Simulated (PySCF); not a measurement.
C₄H₅, charge +1, singlet, geometry from GFN2-xTB of the parent state (a state made from the parent by changing its charge).

The PySCF input:
```python
from pyscf import gto, scf, mp

mol = gto.M(
    atom='''
C    -0.00487805   -0.07714410    0.26394931
C     0.19855614   -0.71836459   -0.91636831
C    -0.06383047    0.73604089   -0.99191477
C    -0.10307189   -0.06938417    1.60220965
H     0.40079764   -1.59828163   -1.47223199
H     0.74883323    1.41662743   -1.23105220
H    -1.02322444    1.09027825   -1.35918325
H     0.02216024   -0.97349051    2.17299880
H    -0.30922107    0.83797828    2.14221335
''',
    basis='pcseg-1',
    charge=1,
    verbose=4,
)

mf = scf.RHF(mol)
mf.kernel()

pt = mp.MP2(mf)
pt.kernel()
print('E(MP2) = %.10f' % pt.e_tot)
```

### Question
Estimate the SCF-reference Mulliken (on the basis functions themselves) charges in atom order that PySCF with MP2/pcseg-1 returns for this input.

### Answer
C1 -0.30, C2 0.15, C3 -0.08, C4 0.18, H5 0.19, H6 0.22, H7 0.22, H8 0.21, H9 0.22

### Question
Give the nuclear repulsion energy at the level MP2/pcseg-1.

### Answer
102.5951 Eh

### Question
What is the computed SCF-reference HOMO-LUMO gap (MP2/pcseg-1)?

### Answer
10.60 eV

### Question
Predict the SCF-reference HOMO energy from MP2/pcseg-1.

### Answer
-16.83 eV
